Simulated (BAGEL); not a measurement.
**O2 (oxygen): ROHF/aug-cc-pVTZ (density fitting with cc-pvqz-jkfit)**

Aim: the vertical electron affinity of O2 (oxygen) at ROHF/aug-cc-pVTZ (density fitting with cc-pvqz-jkfit), from 2 runs. 

The results are computed with BAGEL 1.2.2.

1 further run of the same task is left out (it didn't finish).

**1. The molecule**

O2: 2 atoms, total charge 0, spin state triplet. SMILES: `O=O`. The coordinates come from a PBE0-D4/def2-TZVP relaxation.

Bond lengths: O1–O2 1.193 Å.

**2. The energy at ROHF/aug-cc-pVTZ (density fitting with cc-pvqz-jkfit)**

input.json

```json
{ "bagel" : [

{
  "title" : "molecule",
  "basis" : "aug-cc-pvtz.json",
  "df_basis" : "cc-pvqz-jkfit",
  "angstrom" : true,
  "geometry" : [
    { "atom" : "O", "xyz" : [    0.509550,   -0.164850,    0.262450 ] },
    { "atom" : "O", "xyz" : [   -0.509550,    0.164850,   -0.262450 ] }
  ]
},
{
  "title" : "rohf",
  "nopen" : 2
},
{
  "title" : "print",
  "file" : "orbitals.molden",
  "orbitals" : true
}

]}
```

The basis set aug-cc-pVTZ is read from a file made from the Basis Set Exchange's data (not shown).

Started as:

```
$ BAGEL_NUM_THREADS=1 BAGEL input.json > input.out
```

Output:

```text
* using 1 threads per process

  ===============================================================
  ===============================================================

  *** Geometry ***

  { "atom" : "O", "xyz" : [      0.962910,     -0.311521,      0.495959 ] },
  { "atom" : "O", "xyz" : [     -0.962910,      0.311521,     -0.495959 ] },

  Number of auxiliary basis functions:      212

  Since a DF basis is specified, we compute 2- and 3-index integrals:
    o Being stored without compression. Storage requirement is 0.014 GB

  Number of basis functions:       92
  Number of electrons      :       16

    * METHOD: MOLECULE                             0.05

  *** Open-shell HF ***

  === Nuclear Repulsion ===
    28.3929930607

      * DIIS with orbital gradients will be used.

  === ROHF iteration (aug-cc-pvtz.json) ===
      0       -149.63483197          0.01427922           0.02
      1       -149.65586566          0.00378470           0.02
      2       -149.65690650          0.00132414           0.02
      3       -149.65730281          0.00036527           0.02
      4       -149.65727022          0.00002613           0.02
      5       -149.65728165          0.00000561           0.02
      6       -149.65728220          0.00000051           0.02
      7       -149.65728188          0.00000011           0.02
      8       -149.65728186          0.00000001           0.02
      9       -149.65728186          0.00000000           0.02
    * SCF iteration converged.

    * S^2 (ROHF) is 2.0000

    * Permanent dipole moment:
           (   -0.000000,     0.000000,    -0.000000) a.u.

    * METHOD: ROHF                                 0.28

    * METHOD: PRINT                                0.02

  ===============================================================
```

Wall time 0.5 s (1 thread of Arm Neoverse V1, shared host).

**3. The doublet anion at the same level**

job.json

```json
{ "bagel" : [

{
  "title" : "molecule",
  "basis" : "aug-cc-pvtz.json",
  "df_basis" : "cc-pvqz-jkfit",
  "angstrom" : true,
  "geometry" : [
    { "atom" : "O", "xyz" : [    0.509550,   -0.164850,    0.262450 ] },
    { "atom" : "O", "xyz" : [   -0.509550,    0.164850,   -0.262450 ] }
  ]
},
{
  "title" : "rohf",
  "charge" : -1,
  "nopen" : 1
},
{
  "title" : "print",
  "file" : "orbitals.molden",
  "orbitals" : true
}

]}
```

The basis set aug-cc-pVTZ is read from a file made from the Basis Set Exchange's data (not shown).

Started as:

```
$ BAGEL_NUM_THREADS=1 BAGEL job.json > job.out
```

Output:

```text
* using 1 threads per process

  ===============================================================
  ===============================================================

  *** Geometry ***

  { "atom" : "O", "xyz" : [      0.962910,     -0.311521,      0.495959 ] },
  { "atom" : "O", "xyz" : [     -0.962910,      0.311521,     -0.495959 ] },

  Number of auxiliary basis functions:      212

  Since a DF basis is specified, we compute 2- and 3-index integrals:
    o Being stored without compression. Storage requirement is 0.014 GB

  Number of basis functions:       92
  Number of electrons      :       16

    * METHOD: MOLECULE                             0.05

  *** Open-shell HF ***

  === Nuclear Repulsion ===
    28.3929930607

      * DIIS with orbital gradients will be used.

  === ROHF iteration (aug-cc-pvtz.json) ===
      0       -149.48791048          0.03490431           0.02
      1       -149.58580254          0.02391083           0.03
      2       -149.61254376          0.01321910           0.03
      3       -149.62590813          0.00066087           0.03
      4       -149.62576238          0.00010906           0.03
      5       -149.62577333          0.00001454           0.03
      6       -149.62577666          0.00000335           0.03
      7       -149.62577690          0.00000120           0.03
      8       -149.62577692          0.00000017           0.03
      9       -149.62577687          0.00000007           0.03
     10       -149.62577687          0.00000002           0.03
     11       -149.62577687          0.00000000           0.03
    * SCF iteration converged.

    * S^2 (ROHF) is 0.7500

    * Permanent dipole moment:
           (    0.000000,    -0.000000,     0.000000) a.u.

    * METHOD: ROHF                                 0.35

    * METHOD: PRINT                                0.02

  ===============================================================
```

Wall time 0.56 s (1 thread of Arm Neoverse V1, shared host).

**4. Summary of results**

Level: ROHF/aug-cc-pVTZ (density fitting with cc-pvqz-jkfit).

| quantity | value |
| --- | --- |
| triplet O2: total energy | -149.65728 Eh |
| triplet O2: dipole moment | 0.00 D |
| triplet O2: ⟨S²⟩ | 2.000 |
| doublet anion: total energy | -149.62578 Eh |
| doublet anion: ⟨S²⟩ | 0.750 |
| vertical electron affinity (to the doublet anion) | -0.857 eV |

The anion lies 0.86 eV (19.8 kcal/mol) above the neutral: the electron isn't bound at this level, and such a value depends on the basis. Hartree–Fock misses the correlation that binds many anions.
